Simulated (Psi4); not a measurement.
C2H5S, charge -1, singlet, at a GFN2-xTB geometry (a gas-phase anion, which may not be bound at this level). Base run: BLYP/6-31G (Psi4).

Here is a job for Psi4.
```
memory 2 GB

molecule mol {
-1 1
C     0.000708    1.571299   -0.363228
S    -0.000991    0.130738    0.536576
C     0.000784   -1.561197   -0.442108
H     0.907034    1.716463   -0.964811
H    -0.903377    1.716504   -0.968163
H    -0.000609   -2.352947    0.300181
H    -0.891040   -1.616197   -1.061855
H     0.894894   -1.616237   -1.058548
}

set {
  basis 6-31g
  reference rks
}

energy('blyp')
print_variables()
```

Each row names what was changed in the base input (with any setting that the change needs).

```tsv
change	ΔE vs base (kcal/mol)	<S^2>	SCF cycles	outcome
base	0.000	0.000	10	converged
charge = 1; multiplicity = 1	-	-	-	not converged
reference = unrestricted	0.000	0.000	10	converged
charge = -1; multiplicity = 5	222.0	6.002	10	converged
charge = 0; multiplicity = 2	[?]	[?]	11	converged
charge = -2; multiplicity = 2	217.8	0.751	12	converged
charge = -1; multiplicity = 3	89.3	2.003	11	converged
charge = 0; multiplicity = 4	[?]	[?]	10	converged
```

### Question
What belongs in the gaps?

### Answer

- charge = 0; multiplicity = 2, ΔE vs base (kcal/mol): 10.54
- charge = 0; multiplicity = 2, <S^2>: 0.754
- charge = 0; multiplicity = 4, ΔE vs base (kcal/mol): 127.3
- charge = 0; multiplicity = 4, <S^2>: 3.753

Open shells are given as the SCF converged; they aren't shown to be the lowest states, and a large step between rows can be another state.

All states are at the same geometry, so the differences are vertical. Another spin state of an ion may lie lower. Anions depend strongly on diffuse functions, and one that lies above the neutral species isn't bound at this level. A row whose <S^2> is well above S(S+1) is a mixture of spin states.
